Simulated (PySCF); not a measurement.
# One shape, several levels: SF2 (sulfur difluoride)

Wanted: a comparison of 6 runs (HF/STO-3G, B3LYP/6-31G*, CAM-B3LYP/def2-TZVP, PBE/def2-TZVP, revPBE/def2-TZVP, wB97X/def2-TZVP) of SF2 (sulfur difluoride). 

Program for the calculation: PySCF 2.14.0.

2 further runs of the same task are left out: 2 set aside as unsound or not needed. Runs told in other sessions of the task aren't counted.

### Step 1. The structure to begin with

SF2 has 3 atoms, charge 0, and is taken as a singlet. SMILES: `FSF`. The shape is that of a GFN2-xTB optimisation.

Bond lengths: F1–S2 1.632 Å, S2–F3 1.632 Å. Angles: F1–S2–F3 97.2°.

### Step 2. A single-point energy at HF/STO-3G (run 1)

start.xyz

```xyz
3
F2S
F      0.454740     1.131520     0.375070
S     -0.626960     0.131720    -0.328340
F      0.172220    -1.263230    -0.046730
```

input.py

```python
# sulfur difluoride
from pyscf import gto

system = gto.M(
    atom='start.xyz',
    verbose=4,
    max_memory=1860,
    basis='sto-3g',
    spin=0,
)

hf = system.RHF()
hf.conv_tol = 1e-10
hf.kernel()
if not hf.converged:
    hf = hf.newton().run(hf.mo_coeff, hf.mo_occ)

e_final = hf.e_tot
print(f'total energy: {e_final:.8f} hartree')
```

On the command line:

```sh
OMP_NUM_THREADS=1 python input.py
```

Log:

```text
PySCF version 2.14.0

[INPUT] num. atoms = 3
[INPUT] num. electrons = 34
[INPUT] charge = 0
[INPUT] spin (= nelec alpha-beta = 2S) = 0
[INPUT] symmetry False subgroup None
[INPUT] Mole.unit = angstrom
[INPUT] Symbol           X                Y                Z      unit          X                Y                Z       unit  Magmom
[INPUT]  1 F      0.454740000000   1.131520000000   0.375070000000 AA    0.859334057885   2.138262904468   0.708779577541 Bohr   0.0
[INPUT]  2 S     -0.626960000000   0.131720000000  -0.328340000000 AA   -1.184782691057   0.248914725128  -0.620472675740 Bohr   0.0
[INPUT]  3 F      0.172220000000  -1.263230000000  -0.046730000000 AA    0.325448633173  -2.387158732334  -0.088306901801 Bohr   0.0

nuclear repulsion = 110.880898180369
number of shells = 11
number of NR pGTOs = 57
number of NR cGTOs = 19
basis = sto-3g
ecp = {}

******** <class 'pyscf.scf.hf.RHF'> ********
method = RHF
initial guess = minao
damping factor = 0
level_shift factor = 0
DIIS = <class 'pyscf.scf.diis.CDIIS'>
diis_start_cycle = 1
diis_space = 8
diis_damp = 0
SCF conv_tol = 1e-10
SCF conv_tol_grad = None
SCF max_cycles = 50
direct_scf = True
direct_scf_tol = 1e-13
Set gradient conv threshold to 1e-05
Initial guess from minao.
init E= -588.910905183669
  HOMO = -0.215910992870429  LUMO = 0.0533122945457592  gap/eV = 7.32594
cycle= 1 E= -589.098293282814  delta_E= -0.187  |g|= 0.356  |ddm|= 2.58
  HOMO = -0.286152542588307  LUMO = 0.322098554491003  gap/eV = 16.55136
cycle= 2 E= -589.170625154464  delta_E= -0.0723  |g|= 0.0746  |ddm|= 0.773
  HOMO = -0.27681065196751  LUMO = 0.353501603465754  gap/eV = 17.15167
cycle= 3 E= -589.173512331969  delta_E= -0.00289  |g|= 0.0228  |ddm|= 0.121
  HOMO = -0.274373462127408  LUMO = 0.359224941812658  gap/eV = 17.24109
cycle= 4 E= -589.173976398919  delta_E= -0.000464  |g|= 0.00246  |ddm|= 0.0736
  HOMO = -0.274185371501657  LUMO = 0.358981421438546  gap/eV = 17.22935
cycle= 5 E= -589.173981359037  delta_E= -4.96e-06  |g|= 0.000402  |ddm|= 0.00713
  HOMO = -0.274220060741577  LUMO = 0.359068834207363  gap/eV = 17.23267
cycle= 6 E= -589.173981498401  delta_E= -1.39e-07  |g|= 0.000133  |ddm|= 0.00115
  HOMO = -0.274218699249817  LUMO = 0.359041453286602  gap/eV = 17.23189
cycle= 7 E= -589.173981520061  delta_E= -2.17e-08  |g|= 2.13e-05  |ddm|= 0.000576
  HOMO = -0.274219239978841  LUMO = 0.359051073566198  gap/eV = 17.23216
cycle= 8 E= -589.17398152045  delta_E= -3.89e-10  |g|= 2.67e-06  |ddm|= 7.11e-05
  HOMO = -0.274219195773626  LUMO = 0.359050395435958  gap/eV = 17.23214
cycle= 9 E= -589.173981520456  delta_E= -5.91e-12  |g|= 2.66e-07  |ddm|= 1.03e-05
  HOMO = -0.27421922173477  LUMO = 0.359050497383862  gap/eV = 17.23215
Extra cycle  E= -589.173981520457  delta_E= -9.09e-13  |g|= 8.72e-08  |ddm|= 5.86e-07
converged SCF energy = -589.173981520457
total energy: -589.17398152 hartree
```

Wall time 0.77 s (1 thread of Arm Neoverse V2, shared host); peak memory 0.11 GiB.

### Step 3. A single-point energy at B3LYP/6-31G(d) (spherical functions) (run 2)

run.py

```python
from pyscf import gto, dft

system = gto.Mole()
system.atom = 'F 0.454740 1.131520 0.375070; S -0.626960 0.131720 -0.328340; F 0.172220 -1.263230 -0.046730'
system.max_memory = 1860
system.basis = '6-31g*'
system.verbose = 3
system.build()

mf = dft.RKS(system, xc='b3lyp')
mf.conv_tol = 1e-10
mf.grids.level = 5
mf.kernel()
if not mf.converged:
    mf = mf.newton().run(mf.mo_coeff, mf.mo_occ)

etot = mf.e_tot
print('Final energy', etot)
```

On the command line:

```sh
OMP_NUM_THREADS=1 python run.py
```

Log:

```text
converged SCF energy = -597.79294182401
Final energy -597.7929418240096
```

Run time: 4.5 s. Hardware: 1 thread of Arm Neoverse V2, shared host; peak memory 0.26 GiB.

Run 3 isn't shown in full; the table further down has it.

### Step 4. A single-point energy at PBE/def2-TZVP (run 4)

calc.py

```python
from pyscf import gto, dft

mol = gto.M(
    atom='''
F      0.859334     2.138263     0.708780
S     -1.184783     0.248915    -0.620473
F      0.325449    -2.387159    -0.088307
''',
    unit='bohr',
    max_memory=1860,
    charge=0,
    basis='def2-tzvp',
    verbose=3,
)

mf = dft.RKS(mol)
mf.xc = 'pbe'
mf.conv_tol = 1e-10
mf.grids.level = 5
mf.kernel()
if not mf.converged:
    mf = mf.newton().run(mf.mo_coeff, mf.mo_occ)

etot = mf.e_tot
print('E(%s) = %.9f' % ('PBE', etot))
```

On the command line:

```sh
OMP_NUM_THREADS=1 python calc.py
```

Log:

```text
converged SCF energy = -597.581375041122
E(PBE) = -597.581375041
```

Wall time 9 s (1 thread of Arm Neoverse V2, shared host); peak memory 0.49 GiB.

Run 5 isn't shown in full; the table further down has it.

### Step 5. The energy at wB97X/def2-TZVP (run 6)

Edit start.xyz of step 2 so:

```diff
@@ -1,3 +1,3 @@
 3
-F2S
+
 F      0.454740     1.131520     0.375070
```

calc.py

```python
from pyscf import gto, dft

system = gto.M(
    atom='start.xyz',
    verbose=3,
    basis='def2-tzvp',
    max_memory=1860,
    spin=0,
)

ks = dft.RKS(system, xc='wb97x')
ks.grids.level = 5
ks.conv_tol = 1e-10
ks.kernel()
if not ks.converged:
    ks = ks.newton().run(ks.mo_coeff, ks.mo_occ)

e_tot = ks.e_tot
print(f'total energy: {e_tot:.8f} hartree')
```

On the command line:

```sh
OMP_NUM_THREADS=1 python calc.py
```

Log:

```text
converged SCF energy = -597.879150316575
total energy: -597.87915032 hartree
```

Run time: 16 s. Hardware: 1 thread of Arm Neoverse V2, shared host; peak memory 0.49 GiB.

### Step 6. Overview of the runs

```
run                               level  integration grid  energy (Eh)  dipole moment (D)  HOMO energy (eV)  LUMO energy (eV)  wall time
  1                           HF/STO-3G                 –  -589.173982               0.75             -7.46              9.77     0.77 s
  2  B3LYP/6-31G* (spherical functions)                 5  -597.792942               1.39             -6.85             -1.96      4.5 s
  3                 CAM-B3LYP/def2-TZVP                 5  -597.898112               1.48             -8.93             -0.95       15 s
  4                       PBE/def2-TZVP                 5  -597.581375               1.17             -5.90             -3.23        9 s
  5                    revPBE/def2-TZVP                 5  -597.794999               1.14             -5.85             -3.13        9 s
  6                     wB97X/def2-TZVP                 5  -597.879150               1.42             -9.95              0.22       16 s
```

### Step 7. Summary of results

```
            quantity          value
 run 6: total energy  -597.87915 Eh
run 6: dipole moment         1.42 D
  run 6: HOMO energy       -9.95 eV
  run 6: LUMO energy        0.22 eV
run 6: HOMO–LUMO gap       10.18 eV
```

What this shows: The dipole moment (its size) runs from 0.75 D (HF/STO-3G) to 1.48 D (CAM-B3LYP/def2-TZVP). The two ends differ in method and basis. The HOMO–LUMO gap runs from 2.67 eV (PBE/def2-TZVP) to 17.23 eV (HF/STO-3G). Totals of different functionals can't be ranked against each other. In run 1 the basis is minimal, so the values are rough. All runs together took 54 s, the longest 16 s.
